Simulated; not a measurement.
fcc La (high-temperature phase)

All values below come from LDA (PAW).

Settings: plane-wave cutoff 500 eV, 24×24×24 k mesh, Fermi–Dirac smearing 0.1 eV, scalar-relativistic PAW data made under PBE.

Cell (relaxed at this level):

```xyz
1
Lattice="0.0000 2.5192 2.5192 2.5192 0.0000 2.5192 2.5192 2.5192 0.0000" Properties=species:S:1:pos:R:3 pbc="T T T"
La     0.0000     0.0000     0.0000
```

```json
{
  "band_gap": "none"
}
```

Note: the relaxation could not lower the start's symmetry, so the cell can be a saddle point above a distorted one; the volume lies 14 % below that of the published cell.

Spin–orbit coupling is not included.

The program is a first-principles code.
